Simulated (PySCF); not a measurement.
PySCF input (M06-2X/def2-TZVPD):

```python
from pyscf import gto, scf, dft

mol = gto.M(
    atom='''
    F    -0.00000000   -0.00000000   -1.07291806
    Cl    0.00000000    0.00000000    0.56801544
    ''',
    basis='def2-tzvpd',
    charge=-1,
    spin=1,
    symmetry='C2v',
    verbose=4,
)

mf = dft.UKS(mol, xc='m062x').density_fit(auxbasis='def2-universal-jkfit')
mf.grids.level = 4
mf.conv_tol = 1e-9
mf.max_cycle = 100
mf.max_memory = 1500
mf.kernel()
if not mf.converged:
    mf = mf.newton()
    mf.kernel(mf.make_rdm1())
mf.analyze()
```

End of the output:

```
Extra cycle  E= -559.985414505834  delta_E= -5.34e-12  |g|= 1.27e-06  |ddm|= 6.88e-06
converged SCF energy = -559.985414505834  <S^2> = 0.75368585  2S+1 = 2.0036825
**** SCF Summaries ****
Total Energy =                        -559.985414505834001
Nuclear Repulsion Energy =              49.340276903823352
One-electron Energy =                 -880.632219972186022
Two-electron Energy =                  271.306528562528740
Two-electron Coulomb Energy =          310.228225460179033
DFT Exchange-Correlation Energy =      -38.921696897650293
HOMO-LUMO gap [eV] =                     3.638916509636074
Wave-function symmetry = A1
alpha occupancy for each irrep:     A1   A2   B1   B2
                                     8    0    3    3
beta  occupancy for each irrep:     A1   A2   B1   B2
                                     7    0    3    3
**** MO energy ****
alpha MO #1 (A1 #1), energy= -102.398175708372 occ= 1
alpha MO #2 (A1 #2), energy= -24.9660729025188 occ= 1
alpha MO #3 (A1 #3), energy= -9.55509136293172 occ= 1
alpha MO #4 (A1 #4), energy= -7.28401715027363 occ= 1
alpha MO #5 (B1 #1), energy= -7.27088227769412 occ= 1
alpha MO #6 (B2 #1), energy= -7.27088227769412 occ= 1
alpha MO #7 (A1 #5), energy= -1.08881167114378 occ= 1
alpha MO #8 (A1 #6), energy= -0.642961192690272 occ= 1
alpha MO #9 (A1 #7), energy= -0.346967908204761 occ= 1
alpha MO #10 (B1 #2), energy= -0.288721364760965 occ= 1
alpha MO #11 (B2 #2), energy= -0.288721364760963 occ= 1
alpha MO #12 (B1 #3), energy= -0.111829034500017 occ= 1
alpha MO #13 (B2 #3), energy= -0.111829034500023 occ= 1
alpha MO #14 (A1 #8), energy= 0.0276573286240094 occ= 1
alpha MO #15 (B1 #4), energy= 0.215282867239715 occ= 0
alpha MO #16 (B2 #4), energy= 0.215282867239717 occ= 0
alpha MO #17 (A1 #9), energy= 0.22753781128875 occ= 0
alpha MO #18 (A1 #10), energy= 0.246170934968825 occ= 0
alpha MO #19 (A1 #11), energy= 0.32960735760868 occ= 0
alpha MO #20 (B1 #5), energy= 0.338580616534607 occ= 0
alpha MO #21 (B2 #5), energy= 0.338580616534609 occ= 0
alpha MO #22 (A1 #12), energy= 0.417578500051377 occ= 0
alpha MO #23 (A2 #1), energy= 0.417578769585988 occ= 0
alpha MO #24 (B1 #6), energy= 0.480878493686481 occ= 0
alpha MO #25 (B2 #6), energy= 0.480878493686482 occ= 0
alpha MO #26 (A1 #13), energy= 0.484004061233155 occ= 0
alpha MO #27 (A1 #14), energy= 0.514728613962699 occ= 0
alpha MO #28 (A1 #15), energy= 0.708828897438295 occ= 0
alpha MO #29 (B1 #7), energy= 0.716394563644659 occ= 0
alpha MO #30 (B2 #7), energy= 0.716394563644666 occ= 0
alpha MO #31 (A1 #16), energy= 0.77544093440661 occ= 0
alpha MO #32 (A2 #2), energy= 0.775447682902575 occ= 0
alpha MO #33 (B1 #8), energy= 0.821765441957515 occ= 0
alpha MO #34 (B2 #8), energy= 0.821765441957522 occ= 0
alpha MO #35 (A1 #17), energy= 0.884950707585638 occ= 0
alpha MO #36 (A2 #3), energy= 0.884951890057182 occ= 0
alpha MO #37 (A1 #18), energy= 0.929148017343636 occ= 0
alpha MO #38 (B1 #9), energy= 0.933965082808461 occ= 0
alpha MO #39 (B2 #9), energy= 0.933965082808461 occ= 0
alpha MO #40 (A1 #19), energy= 1.00011322547959 occ= 0
alpha MO #41 (B1 #10), energy= 1.17793771146298 occ= 0
alpha MO #42 (B2 #10), energy= 1.17793771146297 occ= 0
alpha MO #43 (A1 #20), energy= 1.23435514709232 occ= 0
alpha MO #44 (A1 #21), energy= 1.29608352641596 occ= 0
alpha MO #45 (A1 #22), energy= 1.58610794538689 occ= 0
alpha MO #46 (A2 #4), energy= 2.19319511217458 occ= 0
alpha MO #47 (A1 #23), energy= 2.19319787088145 occ= 0
alpha MO #48 (A1 #24), energy= 2.19360585874518 occ= 0
alpha MO #49 (B1 #11), energy= 2.22351237217979 occ= 0
alpha MO #50 (B2 #11), energy= 2.22351237217979 occ= 0
alpha MO #51 (B1 #12), energy= 2.29827824212782 occ= 0
alpha MO #52 (B2 #12), energy= 2.29827824212782 occ= 0
alpha MO #53 (A1 #25), energy= 2.37977920775799 occ= 0
alpha MO #54 (A2 #5), energy= 2.37978895659262 occ= 0
alpha MO #55 (B1 #13), energy= 2.38106048088358 occ= 0
alpha MO #56 (B2 #13), energy= 2.38106048088359 occ= 0
alpha MO #57 (B1 #14), energy= 2.53054976794187 occ= 0
alpha MO #58 (B2 #14), energy= 2.5305497679419 occ= 0
alpha MO #59 (A1 #26), energy= 2.58035852710603 occ= 0
alpha MO #60 (A2 #6), energy= 2.58039331474555 occ= 0
alpha MO #61 (A1 #27), energy= 2.60600790318635 occ= 0
alpha MO #62 (A1 #28), energy= 2.76909122728662 occ= 0
alpha MO #63 (B1 #15), energy= 2.99135151116671 occ= 0
alpha MO #64 (B2 #15), energy= 2.99135151116671 occ= 0
alpha MO #65 (A1 #29), energy= 3.48654834176044 occ= 0
alpha MO #66 (B1 #16), energy= 3.70756199194166 occ= 0
alpha MO #67 (B2 #16), energy= 3.70756199194167 occ= 0
alpha MO #68 (A1 #30), energy= 4.19476648898022 occ= 0
alpha MO #69 (A1 #31), energy= 4.73968743492819 occ= 0
alpha MO #70 (A2 #7), energy= 7.18449530382066 occ= 0
alpha MO #71 (A1 #32), energy= 7.18453515828736 occ= 0
alpha MO #72 (B1 #17), energy= 7.19217077614345 occ= 0
alpha MO #73 (B2 #17), energy= 7.19217077614342 occ= 0
alpha MO #74 (B1 #18), energy= 7.32569513105027 occ= 0
alpha MO #75 (B2 #18), energy= 7.32569513105028 occ= 0
alpha MO #76 (A1 #33), energy= 7.44757840420427 occ= 0
alpha MO #77 (A2 #8), energy= 8.7341772373177 occ= 0
alpha MO #78 (A1 #34), energy= 8.73422716429565 occ= 0
alpha MO #79 (B1 #19), energy= 8.84327181686601 occ= 0
alpha MO #80 (B2 #19), energy= 8.84327181686599 occ= 0
alpha MO #81 (A1 #35), energy= 9.26115491423495 occ= 0
alpha MO #82 (B1 #20), energy= 11.0888624414775 occ= 0
alpha MO #83 (B2 #20), energy= 11.0888624414775 occ= 0
alpha MO #84 (A1 #36), energy= 11.52161652264 occ= 0
alpha MO #85 (A1 #37), energy= 25.1806929619362 occ= 0
alpha MO #86 (A1 #38), energy= 57.4673265609122 occ= 0
beta  MO #1 (A1 #1), energy= -102.391723685735 occ= 1
beta  MO #2 (A1 #2), energy= -24.9552365806189 occ= 1
beta  MO #3 (A1 #3), energy= -9.55229547529234 occ= 1
beta  MO #4 (A1 #4), energy= -7.26901230717063 occ= 1
beta  MO #5 (B1 #1), energy= -7.26839474193188 occ= 1
beta  MO #6 (B2 #1), energy= -7.26839474193188 occ= 1
beta  MO #7 (A1 #5), energy= -1.05304761966465 occ= 1
beta  MO #8 (A1 #6), energy= -0.611973572689813 occ= 1
beta  MO #9 (A1 #7), energy= -0.279385168679411 occ= 1
beta  MO #10 (B1 #2), energy= -0.275753750170761 occ= 1
beta  MO #11 (B2 #2), energy= -0.275753750170765 occ= 1
beta  MO #12 (B1 #3), energy= -0.0962784182309733 occ= 1
beta  MO #13 (B2 #3), energy= -0.096278418230975 occ= 1
beta  MO #14 (A1 #8), energy= 0.161385044917532 occ= 0
beta  MO #15 (B1 #4), energy= 0.200647596804211 occ= 0
beta  MO #16 (B2 #4), energy= 0.200647596804204 occ= 0
[...]
```

This state (charge -1, doublet) is run at the relaxed geometry of the species with charge 0 and multiplicity 1.
